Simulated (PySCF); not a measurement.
Identify the unknown among the candidates.

All candidates are C3H8O2.

* Rotational structure: rotational constants A, B, C: 7.760, 4.034, 2.931 GHz [PBE0-D3(BJ)/def2-SVP]
* UV, strongest line: among the 10 lowest singlet transitions: S9 at 8.90 eV (139 nm, f = 0.053) [TDDFT CAM-B3LYP/def2-SVPD]
* Valence photoelectron: vertical ionisation energy: 10.09 eV [ΔSCF CAM-B3LYP/def2-SVPD]
* Dipole: 3.71 D [CAM-B3LYP/def2-SVPD]
* Polarisability: 48.6 au [CAM-B3LYP/def2-SVPD]
* Couplings: largest of the computed one-bond spin–spin couplings (means over like bonds): 13C–1H +143.9 (×4), 13C–1H +130.8 (×2), 17O–1H -76.5 (×2), 13C–13C +38.4 (×2), 17O–13C +20.1 (×2) Hz [B3LYP/pcJ-1, spin–dipole term left out]
* Triplet: lowest triplet excitation (Tamm–Dancoff): 6.77 eV [TDA CAM-B3LYP/def2-SVPD]
* UV, first state: lowest singlet excitation: 7.07 eV (175 nm, f = 0.001) [TDDFT CAM-B3LYP/def2-SVPD]
* XPS: C1s 290.8, C1s 291.9 (×2), O1s 538.0 (×2) eV [ΔSCF SCAN, pcX-2 on the ionised atom, pcseg-1 elsewhere, spin-free X2C]

The electronic properties come from PySCF, for the isolated species, density fitting. Levels stand in brackets. Geometry: PBE0-D3(BJ)/def2-SVP, one conformer, isolated molecule.

Task: Which candidate is it?
A. `OCCCO`
B. `COCCO`
C. `C[C@H](O)CO`
D. `COCOC`

Result: A. It is `OCCCO`. Numbering: `[OH:1][CH2:2][CH2:3][CH2:4][OH:5]`. Its formula, C3H8O2, gives 0 degrees of unsaturation, so no ring and no π bond. The couplings run between: +143.9 Hz, carbinol carbon (C–OH) [C2] and its hydrogen (with 3 like pairs); +130.8 Hz, chain CH2 carbon [C3] and its hydrogen (with 1 like pair); -76.5 Hz, alcohol oxygen [O1] and its hydrogen (with 1 like pair); +38.4 Hz, carbinol carbon (C–OH) [C2] and chain CH2 carbon [C3] (with 1 like pair); +20.1 Hz, alcohol oxygen [O1] and carbinol carbon (C–OH) [C2] (with 1 like pair). The core levels belong to: C1s 290.8 eV, chain CH2 carbon [C3]; C1s 291.9 eV, carbinol carbon (C–OH) [C2/C4]; O1s 538.0 eV, alcohol oxygen [O1/O5]. One atom of each topological class was ionised and stands for its class. The first electron is taken from the HOMO, whose largest Löwdin shares are 0.63 on an alcohol oxygen, 0.15 on a carbinol carbon (C–OH), 0.09 on a methylene hydrogen and 0.07 on the chain CH2 carbon. By its constants the optimised geometry is an asymmetric top.

The others, at the same levels:
- `COCCO` fails: its computed core binding energies are C1s 292.2, C1s 292.2, C1s 292.5, O1s 538.5, O1s 538.8 eV, lowest singlet excitation is 7.37 eV (168 nm, f = 0.023) (against 7.07 eV) and vertical ionisation energy is 10.25 eV (against 10.09 eV).
- `C[C@H](O)CO` fails: its computed core binding energies are C1s 290.8, C1s 292.1, C1s 292.3, O1s 538.5, O1s 539.0 eV, lowest singlet excitation is 7.24 eV (171 nm, f = 0.008) (against 7.07 eV) and vertical ionisation energy is 10.40 eV (against 10.09 eV).
- `COCOC` fails: its computed core binding energies are C1s 292.2 (×2), C1s 293.5, O1s 538.5 (×2) eV, lowest singlet excitation is 7.73 eV (160 nm, f = 0.008) (against 7.07 eV) and vertical ionisation energy is 10.36 eV (against 10.09 eV).

Each candidate is one conformer, not necessarily the lowest. The conformers computed, where there is a choice (atom-mapped SMILES and torsion angles):
- `[OH:1][CH2:2][CH2:3][CH2:4][OH:5]`: O1–C2–C3–C4 70°, C2–C3–C4–O5 -59°, H–O1–C2–C3 -44°, H–O5–C4–C3 172°
- `[CH3:1][O:2][CH2:3][CH2:4][OH:5]`: C1–O2–C3–C4 -174°, O2–C3–C4–O5 58°, H–O5–C4–C3 -47°
- `[CH3:1][C@H:2]([OH:3])[CH2:4][OH:5]`: C1–C2–C4–O5 63°, H–O3–C2–C1 45°, H–O5–C4–C2 48°
- `[CH3:1][O:2][CH2:3][O:4][CH3:5]`: C1–O2–C3–O4 -67°, O2–C3–O4–C5 -67°

Timing: 10 timed runs behind this (inputs of 13 atoms) took 17 to 90 s of wall time each (median 31 s), on one thread of Arm Neoverse V2 (where recorded). For example: B3LYP/pcJ-1 indirect spin-spin coupling, 19 s; PBE0-D3(BJ)/def2-SVP geometry optimisation, 30 s; TDDFT CAM-B3LYP/def2-SVPD (4 runs), 61 to 90 s each. Each time covers all that its run computed. Some hosts were shared with other jobs, which can slow a run.
